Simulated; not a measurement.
Abridged output of a molecular run:

```
Functional definition: HF
684 factors; integrals over basis functions are off by at most 1.7e-3 eV
mean field evaluation 1: about -17290.6252 eV, gradient 3.1e1 eV
mean field evaluation 2: about -17290.7195 eV, gradient 3.1e1 eV
mean field evaluation 4: about -17293.1582 eV, gradient 2.8e0 eV
mean field evaluation 8: about -17293.2073 eV, gradient 3.7e-1 eV
mean field -17293.20807524 eV, -635.5136750075 hartree, gradient 1.3e-6 eV, S^2 0.000000; 0 other end points of the search recorded, 0 dependent functions left out
8 core orbitals not correlated: weight in the atoms' cores, before any rotation towards them, 1.000 or more for the frozen orbitals, at most 0.000 for the correlated occupied ones
reference -17293.20807524 eV, -635.5136750075 hartree; 12, 12 occupied and 50, 50 virtual orbitals, 684 factors
second order -15.80295276 eV of doubles, -0.00000000 eV of singles
cycle   1  -16.16740868 eV  change   -3.6e-1 eV  update   8.9e-2
cycle   2  -16.53500389 eV  change   -3.7e-1 eV  update   2.8e-2
cycle   3  -16.63738404 eV  change   -1.0e-1 eV  update   1.4e-2
cycle   4  -16.63617900 eV  change    1.2e-3 eV  update   3.3e-3
cycle   5  -16.63576809 eV  change    4.1e-4 eV  update   1.3e-3
cycle   6  -16.63615168 eV  change   -3.8e-4 eV  update   3.0e-4
cycle   7  -16.63602056 eV  change    1.3e-4 eV  update   8.1e-5
cycle   8  -16.63601048 eV  change    1.0e-5 eV  update   2.3e-5
perturbative correction -0.46771321 eV, -0.0171881433 hartree
Total energy: -17310.31179892 eV, -636.1422252597 hartree
```

Its atoms:

Z-matrix (Å, degrees):
```
C
C 1 1.318
H 1 1.081 2 119.5
H 1 1.079 2 120.5 3 -180.0
F 2 1.324 1 122.7 3 0.0
Cl 2 1.709 1 125.5 3 -180.0
```

(1) Which basis set was used?
A. cc-pV(T+d)Z
B. def2-TZVPP
C. def2-QZVPP
D. def2-SVP

(2) Write the keys of the input that set method, charge and spin (a neutral closed shell needs none for the last two).

## Answers

(1) D. It gives 70 functions.

(2) 
```yaml
correlation: {method: ccsd_t}
```

Wall times of runs on this molecule (6 atoms): CCSD(T)/def2-SVP single point, 2.8 s; CCSD(T)/def2-TZVPP single point, 21 s. They ran on 2 threads (processor not recorded). The program was a development build.
